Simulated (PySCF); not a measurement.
A molecule has these computed properties:

```
Item                                                                                                   Result
-------------------------------------------------------------------------------------------------  ----------
orbital gap (PBE/def2-TZVPD, PySCF; gas phase, geometry ωB97X-D3(BJ)/def2-TZVP)                       8.04 eV
mean static polarisability (PBE/def2-TZVPD, PySCF; gas phase, geometry ωB97X-D3(BJ)/def2-TZVP)     19.0 bohr³
dipole moment (PBE/def2-TZVPD, PySCF; gas phase, geometry ωB97X-D3(BJ)/def2-TZVP)                      1.81 D
highest occupied level (M06-2X/def2-TZVPD, PySCF; gas phase, geometry ωB97X-D3(BJ)/def2-TZVP)       -11.79 eV
mean static polarisability (M06-2X/def2-TZVPD, PySCF; gas phase, geometry ωB97X-D3(BJ)/def2-TZVP)  17.4 bohr³
orbital gap (M06-2X/def2-TZVPD, PySCF; gas phase, geometry ωB97X-D3(BJ)/def2-TZVP)                   12.24 eV
dipole moment (M06-2X/def2-TZVPD, PySCF; gas phase, geometry ωB97X-D3(BJ)/def2-TZVP)                   2.01 D
highest occupied level (PBE/def2-TZVPD, PySCF; gas phase, geometry ωB97X-D3(BJ)/def2-TZVP)           -8.17 eV
```

**Question.** Which substance is it?
(A) CH2F2 (SMILES FCF)
(B) CH5BrGe (SMILES [CH3][GeH2][Br])
(C) F3Hf+ (SMILES [F][Hf+]([F])[F])
(D) CF2 (SMILES F[C]F)

**Answer.** A, CH2F2 (SMILES FCF). The others differ: CH5BrGe (SMILES [CH3][GeH2][Br]) has mean static polarisability 69.9 bohr³ (PBE/def2-TZVPD, PySCF; gas phase, geometry PBE0-D3(BJ)/def2-SVP) and orbital gap 5.50 eV (PBE/def2-TZVPD, PySCF; gas phase, geometry PBE0-D3(BJ)/def2-SVP); CF2 (SMILES F[C]F) has dipole moment 0.49 D (M06-2X/def2-TZVPD, PySCF; gas phase, geometry B3LYP-D3(BJ)/def2-TZVP) and dipole moment 0.73 D (PBE/def2-TZVPD, PySCF; gas phase, geometry B3LYP-D3(BJ)/def2-TZVP); F3Hf+ (SMILES [F][Hf+]([F])[F]) has highest occupied level -16.15 eV (PBE/def2-TZVPD, PySCF; gas phase, geometry PBE0-D3(BJ)/def2-TZVP) and mean static polarisability 28.8 bohr³ (PBE/def2-TZVPD, PySCF; gas phase, geometry PBE0-D3(BJ)/def2-TZVP).
